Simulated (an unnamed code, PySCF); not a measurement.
Noncovalent pair: HF (SMILES F) (first 2 atoms) with HF (SMILES F); geometry from B3LYP-D3(BJ)/def2-TZVP, rigid monomers moved along the line of their centres of mass till H2···F3 is 1.63 Å.
(charge 0, multiplicity 1):
```xyz
4

F     -0.0844     0.7166    -0.1492
H     -0.0478     0.5509     0.7670
F      0.3239    -0.0117     2.2459
H      0.9988    -0.6485     2.2432
```

Interaction energies are E(AB) − E(A) − E(B) at the monomers' geometry in the complex; basis-set methods are counterpoise corrected. Rows marked so take none.

Cores are frozen in the correlated methods. CBS(a, b) extrapolates the correlation energy as X⁻³ and adds the Hartree–Fock energy of set b. Rows in 3-21G carry no dispersion term and start afresh at each structure.

Codes used: unnamed code (Gaussian orbitals); PySCF for 3-21G rows.

### Question
Predict the interaction energy from HF/3-21G (no counterpoise).

### Answer
-11.2 kcal/mol

The unnamed code is a first-principles code.
